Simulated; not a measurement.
Consider the formal exchange of groups at a C–C bond: `COCCCF` + CH₄ → `CCCF` + dimethyl ether.

Calculated with an electronic-structure code (gas phase, PBE0-D4/def2-TZVP geometries, no zero-point term in ΔE). CBS: MP2 limit from def2 TZ/QZ plus the TZ coupled-cluster correction, frozen cores. This one scheme is used for every species. Functionals use def2-TZVPP. Each species was taken in one conformer, which may not be the lowest.

| level | ΔE (eV) |
| --- | --- |
| ωB97X-V | 0.20 |
| B2PLYP | 0.19 |

(1) What does CCSD(T)/CBS give? (Best estimate.)

(2) What do rigid-rotor, harmonic-oscillator terms from PBE0-D4/def2-TZVP frequencies (298.15 K, 1 bar) make of the CCSD(T)/CBS value? (Estimate.)

Largest T1 diagnostic among the species: 0.010.

Results:

(1) Computed: +0.21 eV. The listed levels differ from it by -0.01, -0.02 eV.

(2) The calculation gave: ΔZPE = +0.05 eV, ΔH = +0.23 eV, ΔS = 18 J/(mol·K), ΔG = +0.17 eV.

The D4 term adds +0.03 eV with B3LYP and +0.02 eV with PBE0; it sums over pairs of atoms, weighted by their polarisabilities, and B3LYP, whose exchange is more repulsive, gets the larger term. Leaving LDA and LC-ωPBE aside and taking each functional with its dispersion term where it has one, the values, not all of them listed here, spread over 0.03 eV, from B2PLYP to B97M-V. LDA lies +0.05 eV from PBE without D4.

B3LYP here is the variant with VWN-RPA as its local correlation; programs differ in this.

CCSD(T)/CBS has its own doubt, a few kJ/mol and more with outer-core shells, so smaller differences from it don't rank the levels.

Wall times of runs on species here (5 to 15 atoms): PBE0-D4/def2-TZVPP single point (4 runs), 0.25 to 1.9 s each; wB97X-V/def2-TZVPP single point (4 runs), 0.75 to 5 s each; PBE0-D4/def2-TZVP relaxation (4 runs), 0.85 to 18 s each; PBE0-D4/def2-TZVP vibrational analysis (4 runs), 1.7 s to 2.4 min each. They ran on 2 to 8 threads of various Arm Neoverse and Intel Xeon processors (where recorded). Some hosts were shared, and the program was a development build.
